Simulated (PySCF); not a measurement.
# Spin-orbit coupling and the first ionisation energy along group 16

Two-component X2C-1e calculated with PySCF 2.14: MP2 on generalised Hartree-Fock spinors (GMP2), with spin-orbit coupling off and on (screened by Boettger's factors); no Breit or QED terms. Values in eV; the references (NIST) lie between the lowest levels. Elements whose determinants are no pure J levels are left out.

```json
{"element": "O (x2c-TZVPall-2c, 1s2 frozen)", "configurations": "[He] 2s2 2p4 → [He] 2s2 2p3", "spin-free": "13.245", "with spin-orbit": "13.255", "shift": "0.010", "reference": "13.618"}
{"element": "S (x2c-TZVPall-2c, [Ne] frozen)", "configurations": "[Ne] 3s2 3p4 → [Ne] 3s2 3p3", "spin-free": "9.955", "with spin-orbit": "9.980", "shift": "0.026", "reference": "10.360"}
{"element": "Se (x2c-TZVPall-2c, [Ne] frozen)", "configurations": "[Ar] 3d10 4s2 4p4 → [Ar] 3d10 4s2 4p3", "spin-free": "9.289", "with spin-orbit": "9.403", "shift": "0.114", "reference": "9.752"}
{"element": "Te (x2c-TZVPall-2c, [Ar] 3d10 frozen)", "configurations": "[Kr] 4d10 5s2 5p4 → [Kr] 4d10 5s2 5p3", "spin-free": "8.431", "with spin-orbit": "8.661", "shift": "0.230", "reference": "9.010"}
{"element": "Po (x2c-TZVPall-2c, [Kr] 4d10 4f14 frozen)", "configurations": "[Xe] 4f14 5d10 6s2 6p4 → [Xe] 4f14 5d10 6s2 6p3", "spin-free": "8.007", "with spin-orbit": "8.252", "shift": "0.246", "reference": "8.418"}
```

The largest shift is at Po, 0.246 eV, where spin-orbit coupling lowers the species with more electrons by more than the one with fewer (starting occupations 6p1/2^2 6p3/2^2 and 6p1/2^2 6p3/2^1).

What remains against the references is mostly the basis and correlation beyond MP2.
